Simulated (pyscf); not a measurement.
Cl–SnH(Cl)–Cl → chlorine (Cl–Cl) + Cl–SnH: [singlet], a 1,1-elimination (singlet surface; Cl–Sn, Cl–Sn broken, Cl–Cl formed). PySCF, gas phase, ωB97X-D3(BJ)/def2-SVP geometries. Energies in eV from the reactant's lowest minimum found.

Small-basis levels: PySCF, no dispersion term, spherical d functions. AM1 to PM7: differences of heats of formation from MOPAC, which are fitted to 298 K values and so differ in kind from electronic energies by zero-point and thermal terms.

```csv
level,barrier,reaction energy
BP86/6-31G*+LANL2DZ,3.58,+3.59
PBE/6-31G*+LANL2DZ,3.58,+3.65
B3LYP/6-31G*+LANL2DZ,4.07,+3.66
M06-2X/6-31G*+LANL2DZ,4.72,+4.03
B3LYP/6-311+G**+LANL2DZ,4.05,+3.63
PBE/def2-SVP,3.42,+3.64
B3LYP/def2-SVP,3.84,+3.55
PM3,2.86,+2.30
PM6,4.36,+3.61
ωB97M-D3(BJ)/def2-TZVP,4.77,+3.73
```

Against the last row the barrier runs from -1.92 (PM3) to -0.05 eV (M06-2X/6-31G*+LANL2DZ). At BP86/6-31G*+LANL2DZ, PBE/6-31G*+LANL2DZ, PBE/def2-SVP this geometry lies under one side, so the entry may be no barrier of that level: it is a single point on another level's saddle. ωB97M-D3(BJ)/def2-TZVP has limits of its own. On the product side the descent ends in a complex, 0.31 eV under the separated species and 1.19 eV under the saddle at ωB97X-D3(BJ)/def2-TZVP. At ωB97X-D3(BJ)/def2-TZVP the barrier from the zero used here is 5.06 eV. The same reactants have a lower exit, to HCl + Cl–Sn:–Cl [singlet] (barrier +2.00 eV at ωB97M-D3(BJ)/def2-TZVP, against +4.77 eV here). This is the saddle that the search found; another between the same sides may lie lower. A restricted solution here is unstable towards spin polarisation, so biradical character is likely and single-reference numbers are less safe. In the def2 sets elements past Kr carry core potentials, without spin-orbit coupling.
